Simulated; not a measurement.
**C2H4O2: relaxing the atoms, harmonic vibrations, saddle search and single point**

The task, for C2H4O2: 7 runs in a chain (relaxing the atoms, harmonic vibrations, saddle search and single point).

Computed with an electronic-structure code (DFT B3LYP+D3(BJ), Gaussian basis cc-pV(T+d)Z, unless a step's input says otherwise).

### 1 The structure to begin with

Bond lengths: C1–C2 1.493 Å, C2–O3 1.219 Å, C2–O4 1.346 Å, C1–H5 1.094 Å, C1–H6 1.093 Å, C1–H7 1.093 Å, O4–H8 0.980 Å. Angles: C1–C2–O3 126.6°, C1–C2–O4 112.4°, O3–C2–O4 121.0°, C2–C1–H5 109.3°, C2–C1–H6 109.8°, C2–C1–H7 109.8°, H5–C1–H6 108.6°, H5–C1–H7 108.6°, H6–C1–H7 110.6°, C2–O4–H8 104.1°.

Coordinates:

```xyz
8

C    -0.9578   -0.0118    0.1035
C     0.5002    0.2644   -0.0595
O     1.0268    1.3606   -0.1395
O     1.2332   -0.8628   -0.1147
H    -1.5031    0.9354    0.1423
H    -1.3229   -0.5902   -0.7487
H    -1.1302   -0.5524    1.0374
H     2.1538   -0.5432   -0.2208
```

### 2 Relaxing the atoms: C2H4O2

Contents of input.yaml:

```yaml
relax:
  f_tol: 0.001
  max_steps: 200
crystal:
  periodic: [false, false, false]
  atoms:
    - { symbol: C, position_ang: [-0.95777, -0.01185, 0.10354] }
    - { symbol: C, position_ang: [0.50019, 0.26442, -0.05954] }
    - { symbol: O, position_ang: [1.02682, 1.36061, -0.13954] }
    - { symbol: O, position_ang: [1.23323, -0.86281, -0.11474] }
    - { symbol: H, position_ang: [-1.50313, 0.93536, 0.14232] }
    - { symbol: H, position_ang: [-1.32286, -0.59018, -0.74872] }
    - { symbol: H, position_ang: [-1.13023, -0.5524, 1.03745] }
    - { symbol: H, position_ang: [2.15375, -0.54315, -0.22078] }
basis:
  gaussian: { orbitals: "cc-pV(T+d)Z.json" }
hamiltonian:
  xc: { name: B3LYP }
  dispersion: d3bj
accuracy: high
output:
  orbitals: {}
```

The run is started by

```sh
$ dft run input.yaml --threads 4 --pin off --max-ram 16384MiB --backend cpu --events-out ev --progress --plain --runs-dir out
```

What it wrote, shortened:

```text
Warning: RAYON_NUM_THREADS=4 ignored (pool sized by the plan → 4); use --threads N
[...]
Functional definition: B3LYP
[...]
3439 factors; integrals over basis functions are off by at most 1.9e-9 eV
[...]
mean field -6236.30791509 eV, -229.1800887583 hartree, gradient 3.6e-8 eV, S^2 0.000000; 0 other end points of the search recorded, 0 dependent functions left out
[...]
reference -6236.30795160 eV, -229.1800901001 hartree; 16, 16 occupied and 160, 160 virtual orbitals, 3439 factors
relax step   1: F+E_penalty+E_count = -6236.49890213 eV  Δ(F+E_penalty+E_count) = +0.000e0 eV  max|allowed force component| = 1.128e0 eV/Å  Δτ_max = 0.0000 Å  (31 SCF iters, accepted)
[...]
relax step   7: F+E_penalty+E_count = -6236.52842877 eV  Δ(F+E_penalty+E_count) = -1.730e-6 eV  max|allowed force component| = 1.509e-3 eV/Å  Δτ_max = 0.0006 Å  (27 SCF iters, accepted)
[...]
relax step   8: F+E_penalty+E_count = -6236.52842879 eV  Δ(F+E_penalty+E_count) = -1.978e-8 eV  max|allowed force component| = 9.029e-4 eV/Å  Δτ_max = 0.0000 Å  (28 SCF iters, accepted)
3439 factors; integrals over basis functions are off by at most 1.9e-9 eV
[...]
mean field -6236.33748049 eV, -229.1811752666 hartree, gradient 1.2e-8 eV, S^2 0.000000; 1 other end points of the search recorded, 0 dependent functions left out
[...]
reference -6236.33751689 eV, -229.1811766042 hartree; 16, 16 occupied and 160, 160 virtual orbitals, 3439 factors
Total energy: -6236.52846518 eV, -229.1881938247 hartree
Atom 0 at    -0.959282     0.004447     0.103359 Å, force    -0.000157     0.000101    -0.000140 eV/Å
Atom 1 at     0.505511     0.290700    -0.060692 Å, force    -0.000253    -0.000650     0.000500 eV/Å
Atom 2 at     1.010126     1.379803    -0.138135 Å, force     0.000375     0.000903    -0.000216 eV/Å
Atom 3 at     1.231923    -0.853263    -0.114805 Å, force     0.000182    -0.000143    -0.000132 eV/Å
Atom 4 at    -1.509649     0.938471     0.142960 Å, force    -0.000027    -0.000087    -0.000009 eV/Å
Atom 5 at    -1.312202    -0.604238    -0.729001 Å, force    -0.000066    -0.000031     0.000024 eV/Å
Atom 6 at    -1.123940    -0.567310     1.016517 Å, force     0.000031    -0.000015    -0.000028 eV/Å
Atom 7 at     2.157512    -0.588610    -0.220212 Å, force    -0.000086    -0.000077     0.000000 eV/Å
Dipole moment:    -0.132694    -0.326526     0.021219 e Å
```

It took 88 s on 4 threads of Intel Xeon Platinum 8488C (Sapphire Rapids), shared host; peak memory 0.93 GiB.

The steps of the relaxation:

| step | energy from step 1 (eV) | largest force component (eV/Å) |
| --- | --- | --- |
| 1 | 0.0000 | 1.1281 |
| 2 | -0.0232 | 0.4729 |
| 3 | -0.0291 | 0.0517 |
| 4 | -0.0292 | 0.1289 |
| 5 | -0.0295 | 0.0098 |
| 6 | -0.0295 | 0.0063 |
| 7 | -0.0295 | 0.0015 |
| 8 | -0.0295 | 0.0009 |

Step 1 is the start.

Before: Bond lengths: C1–C2 1.493 Å, C2–O3 1.219 Å, C2–O4 1.346 Å, C1–H5 1.094 Å, C1–H6 1.093 Å, C1–H7 1.093 Å, O4–H8 0.980 Å. Angles: C1–C2–O3 126.6°, C1–C2–O4 112.4°, O3–C2–O4 121.0°, C2–C1–H5 109.3°, C2–C1–H6 109.8°, C2–C1–H7 109.8°, H5–C1–H6 108.6°, H5–C1–H7 108.6°, H6–C1–H7 110.6°, C2–O4–H8 104.1°.

After: Bond lengths: C1–C2 1.501 Å, C2–O3 1.203 Å, C2–O4 1.356 Å, C1–H5 1.085 Å, C1–H6 1.090 Å, C1–H7 1.090 Å, O4–H8 0.968 Å. Angles: C1–C2–O3 126.1°, C1–C2–O4 111.5°, O3–C2–O4 122.4°, C2–C1–H5 109.6°, C2–C1–H6 109.8°, C2–C1–H7 109.8°, H5–C1–H6 110.1°, H5–C1–H7 110.1°, H6–C1–H7 107.3°, C2–O4–H8 106.6°.

### 3 Harmonic vibrations

It takes the final geometry of step 2.

Contents of input.yaml:

```yaml
crystal:
  periodic: [false, false, false]
  atoms:
    - { symbol: C, position_ang: [-0.95928173, 0.00444663, 0.10335941] }
    - { symbol: C, position_ang: [0.50551148, 0.2907001, -0.06069235] }
    - { symbol: O, position_ang: [1.01012585, 1.3798028, -0.13813548] }
    - { symbol: O, position_ang: [1.23192299, -0.8532633, -0.11480541] }
    - { symbol: H, position_ang: [-1.50964871, 0.93847133, 0.14296003] }
    - { symbol: H, position_ang: [-1.31220205, -0.60423753, -0.72900117] }
    - { symbol: H, position_ang: [-1.1239403, -0.56730991, 1.01651663] }
    - { symbol: H, position_ang: [2.15751248, -0.58861012, -0.22021167] }
basis:
  gaussian: { orbitals: "cc-pV(T+d)Z.json" }
hamiltonian:
  xc: { name: B3LYP }
  dispersion: d3bj
accuracy: high
phonons: {}
```

The run is started by

```sh
$ dft run input.yaml --threads 4 --pin off --max-ram 16384MiB --backend cpu --events-out ev --progress --plain --runs-dir out
```

What it wrote, shortened:

```text
Warning: RAYON_NUM_THREADS=4 ignored (pool sized by the plan → 4); use --threads N
[...]
[... 1 set-up line as earlier in the session ...]
[...]
3430 factors; integrals over basis functions are off by at most 1.9e-9 eV
[...]
mean field -6236.33748040 eV, -229.1811752633 hartree, gradient 3.7e-8 eV, S^2 0.000000; 0 other end points of the search recorded, 0 dependent functions left out
[...]
reference -6236.33751678 eV, -229.1811766002 hartree; 16, 16 occupied and 160, 160 virtual orbitals, 3430 factors
[...]
3430 factors; integrals over basis functions are off by at most 1.9e-9 eV
mean field -6236.33731002 eV, -229.1811690019 hartree, gradient 1.1e-8 eV, S^2 0.000000; 0 other end points of the search recorded, 0 dependent functions left out
[...]
reference -6236.33734639 eV, -229.1811703385 hartree; 16, 16 occupied and 160, 160 virtual orbitals, 3430 factors
[...]
3430 factors; integrals over basis functions are off by at most 1.9e-9 eV
[...]
mean field -6236.33735014 eV, -229.1811704764 hartree, gradient 1.1e-8 eV, S^2 0.000000; 0 other end points of the search recorded, 0 dependent functions left out
[...]
reference -6236.33738651 eV, -229.1811718130 hartree; 16, 16 occupied and 160, 160 virtual orbitals, 3430 factors
[...]
3430 factors; integrals over basis functions are off by at most 1.9e-9 eV
mean field -6236.33737502 eV, -229.1811713906 hartree, gradient 9.7e-9 eV, S^2 0.000000; 0 other end points of the search recorded, 0 dependent functions left out
[...]
reference -6236.33741140 eV, -229.1811727278 hartree; 16, 16 occupied and 160, 160 virtual orbitals, 3430 factors
[...]
3430 factors; integrals over basis functions are off by at most 1.9e-9 eV
mean field -6236.33746365 eV, -229.1811746480 hartree, gradient 7.4e-8 eV, S^2 0.000000; 0 other end points of the search recorded, 0 dependent functions left out
[...]
reference -6236.33750003 eV, -229.1811759849 hartree; 16, 16 occupied and 160, 160 virtual orbitals, 3430 factors
[...]
3430 factors; integrals over basis functions are off by at most 1.9e-9 eV
[...]
```

### 4 The log goes on: min-vib

The log, continued, shortened:

```text
mean field -6236.33746923 eV, -229.1811748527 hartree, gradient 6.9e-8 eV, S^2 0.000000; 0 other end points of the search recorded, 0 dependent functions left out
[...]
reference -6236.33750560 eV, -229.1811761895 hartree; 16, 16 occupied and 160, 160 virtual orbitals, 3430 factors
[...]
3430 factors; integrals over basis functions are off by at most 1.9e-9 eV
mean field -6236.33742390 eV, -229.1811731868 hartree, gradient 6.2e-8 eV, S^2 0.000000; 0 other end points of the search recorded, 0 dependent functions left out
[...]
reference -6236.33746028 eV, -229.1811745238 hartree; 16, 16 occupied and 160, 160 virtual orbitals, 3430 factors
[...]
3430 factors; integrals over basis functions are off by at most 1.9e-9 eV
mean field -6236.33745917 eV, -229.1811744832 hartree, gradient 6.1e-8 eV, S^2 0.000000; 0 other end points of the search recorded, 0 dependent functions left out
[...]
Atom 0 at    -0.959282     0.004447     0.103359 Å, force    -0.000157     0.000101    -0.000141 eV/Å
Atom 1 at     0.505511     0.290700    -0.060692 Å, force    -0.000253    -0.000649     0.000500 eV/Å
Atom 2 at     1.010126     1.379803    -0.138135 Å, force     0.000376     0.000897    -0.000216 eV/Å
Atom 3 at     1.231923    -0.853263    -0.114805 Å, force     0.000181    -0.000139    -0.000132 eV/Å
Atom 4 at    -1.509649     0.938471     0.142960 Å, force    -0.000027    -0.000088    -0.000009 eV/Å
Atom 5 at    -1.312202    -0.604238    -0.729001 Å, force    -0.000066    -0.000031     0.000024 eV/Å
Atom 6 at    -1.123940    -0.567310     1.016517 Å, force     0.000032    -0.000016    -0.000027 eV/Å
Atom 7 at     2.157512    -0.588610    -0.220212 Å, force    -0.000086    -0.000076     0.000000 eV/Å
Dipole moment:    -0.132694    -0.326526     0.021219 e Å
Vibrations: 79.00 423.99 546.74 585.76 670.60 861.10 999.39 1070.86 1205.38 1342.47 1410.10 1473.23 1478.96 1826.41 3053.59 3110.43 3161.50 3743.65 cm⁻¹, zero-point energy 1.676463 eV
```

Run time: 6.4 min. Hardware: 4 threads of Intel Xeon Platinum 8488C (Sapphire Rapids), shared host; peak memory 0.9 GiB.

Harmonic frequencies from the force constants, with rigid motions projected out (i: imaginary):

| mode | cm⁻¹ |
| --- | --- |
| 1 | 79 |
| 2 | 424 |
| 3 | 547 |
| 4 | 586 |
| 5 | 671 |
| 6 | 861 |
| 7 | 1000 |
| 8 | 1071 |
| 9 | 1206 |
| 10 | 1343 |
| 11 | 1410 |
| 12 | 1473 |
| 13 | 1479 |
| 14 | 1827 |
| 15 | 3054 |
| 16 | 3111 |
| 17 | 3162 |
| 18 | 3744 |

(Continued in part 2 of 2.)
